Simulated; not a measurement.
**How far a parabola holds: energy against volume of rock-salt CsF**

Results of PBEsol (plane waves, PAW) for rock-salt CsF. Settings: plane-wave cutoff 520 eV, 10×10×10 k mesh, Fermi–Dirac smearing 0.01 eV, scalar-relativistic PAW data made under PBE. The cell has no free parameter but its volume, all volumes share cutoff and mesh, and the runs aren't spin-polarised. Energies are free energies at the run's smearing, counted from the lowest row; static lattice.

| V (Å³/atom) | E (meV/atom) |
|---|---|
| 24.828 | ? |
| 25.356 | 3.64 |
| 25.884 | 0.86 |
| 26.412 | 0.00 |
| 26.941 | 0.82 |
| 27.469 | 3.12 |

Fit E of the 5 rows that show it with a parabola. With u = V - 26.4, the rows have u = -1.0440, -0.5160, 0.0120, 0.5410, 1.0690. Least squares gives E = -0.001 - 0.2802·u + 3.0312·u². Residuals (row less fit): 0.045, -0.091, 0.004, 0.085, -0.043; standard error 0.099 (degrees of freedom: 2). The fitted curve has its minimum at V = 26.4, where E = -0.01. Its curvature is d²E/dV² = 2 × 3.0312 meV/Å⁶, so B = V0·d²E/dV² × 0.1602 = 25.7 GPa.

Question: Estimate the missing E (V = 24.828); what did the run itself give?

Answer: u = -1.5720, so E = -0.001 - 0.2802 × (-1.5720) + 3.0312 × (-1.5720)² = 7.930 meV/atom. The calculation gives 8.58 meV/atom, 0.650 meV/atom above the prediction (7.6 % of the range of E in the table). The row lies outside the fitted rows, so this is an extrapolation. From the scatter of the fitted rows alone, a prediction at this place has a standard error of 0.233 meV/atom, so the miss is 2.8 times that.

The residuals are curvature that a parabola lacks, not noise. A solid that stiffens under compression and softens on expansion lies above the parabola at the compressed end and under it at the expanded end, as this row does. A third-order Birch-Murnaghan fit to the whole scan has B0 = 25.5 GPa. Only scans are tabulated whose curvature falls smoothly with volume, and where the parabola meets the shown rows within 5 % of their range and misses the end by 0.1 meV or more.

Spin–orbit coupling is not included.
